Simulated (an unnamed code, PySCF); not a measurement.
Complex: H2O (SMILES O) (first 3 atoms) with H2O (SMILES O); geometry from B3LYP-D3(BJ)/def2-TZVP.
(charge 0, multiplicity 1):
```csv
atom,x (Å),y (Å),z (Å)
O,-0.0923,0.2460,0.6045
H,0.7779,0.2731,0.1918
H,-0.5507,-0.4981,0.1986
O,0.2695,-0.3682,3.4119
H,0.1093,-0.0922,2.4952
H,-0.1261,0.3173,3.9581
```

Counterpoise-corrected where a basis set is named; no monomer relaxation.

Correlated levels freeze the cores. CBS(a, b) extrapolates the correlation energy as X⁻³ and adds the Hartree–Fock energy of set b.

Run with the unnamed code (Gaussian basis) for Hartree–Fock, density functionals and correlated methods; PySCF for the dispersion terms. Each number belongs to the level named beside it.

The comparison value is -5.08 kcal/mol (MP2/CBS(aug-cc-pVTZ, aug-cc-pVQZ) + ΔCCSD(T)/aug-cc-pVTZ). It is a level with limits of its own, not the exact answer.

Problem. Order these levels by how close they come to the comparison value for the interaction energy, closest first: B97M-V/def2-TZVPPD, r2SCAN-D4/def2-TZVPPD, SVWN5/def2-TZVPPD. Give each level's value less the comparison value.

Solution. B97M-V/def2-TZVPPD (-0.02 kcal/mol), r2SCAN-D4/def2-TZVPPD (-0.26 kcal/mol), SVWN5/def2-TZVPPD (-2.92 kcal/mol)

The unnamed code is an electronic-structure program.
